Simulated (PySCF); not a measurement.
Cost against size for one kind of job: PBE0-D3(BJ)/def2-SVP geometry optimisation, gas phase in PySCF 2.14.0; work: geometry optimisation from a GFN2-xTB start shaken at random. Hardware: Arm Neoverse V1, one thread, no GPU, on a shared host. Times come from a shared host and carry two figures at best. Peak memory is the resident size of the whole Python process, interpreter and libraries included.

```json
{"species (SMILES)": "[O+]#[Si-]", "atoms": "2", "electrons": "22", "basis functions": "32", "SCF cycles": "39", "gradient evaluations": "6", "wall time": "1.7 s", "peak memory": "0.25 GiB"}
{"species (SMILES)": "F[B](F)[GeH3]", "atoms": "7", "electrons": "58", "basis functions": "89", "SCF cycles": "38", "gradient evaluations": "6", "wall time": "17 s", "peak memory": "0.36 GiB"}
{"species (SMILES)": "[NH3+][AlH2-][O][SiH3]", "atoms": "12", "electrons": "50", "basis functions": "104", "SCF cycles": "77", "gradient evaluations": "13", "wall time": "?", "peak memory": "?"}
{"species (SMILES)": "ClCCB(Cl)Cl", "atoms": "10", "electrons": "72", "basis functions": "116", "SCF cycles": "57", "gradient evaluations": "9", "wall time": "?", "peak memory": "?"}
{"species (SMILES)": "N#C[SiH2]O/C=C\\F", "atoms": "11", "electrons": "60", "basis functions": "122", "SCF cycles": "60", "gradient evaluations": "8", "wall time": "48 s", "peak memory": "0.52 GiB"}
{"species (SMILES)": "C[C@@H]([SiH3])[GeH3]", "atoms": "14", "electrons": "68", "basis functions": "128", "SCF cycles": "29", "gradient evaluations": "5", "wall time": "45 s", "peak memory": "0.51 GiB"}
{"species (SMILES)": "C=C(O[SiH3])C(F)(F)F", "atoms": "13", "electrons": "72", "basis functions": "141", "SCF cycles": "143", "gradient evaluations": "22", "wall time": "3.2 min", "peak memory": "0.62 GiB"}
{"species (SMILES)": "[SiH3][Ge@H]([GeH3])[CH]1CCCC1", "atoms": "24", "electrons": "124", "basis functions": "232", "SCF cycles": "114", "gradient evaluations": "20", "wall time": "16 min", "peak memory": "1.5 GiB"}
```

Q: Estimate the withheld figures.

A: `[NH3+][AlH2-][O][SiH3]`: 45 s, 0.42 GiB; `ClCCB(Cl)Cl`: 51 s, 0.48 GiB.

Q: With all rows, how does the wall time grow with the number of basis functions N?

A: A straight line through log(time) against log(N) has slope 3.1 between N = 32 and 232, and the rows scatter about it by a factor of about 1.7 (standard error of the fit). This is a fit to these rows, whose iteration counts differ, not the method's formal scaling.

Q: Which species took longest, and how many times the shortest run?

A: `[SiH3][Ge@H]([GeH3])[CH]1CCCC1`, at 16 min: about 560 times the shortest (1.7 s).
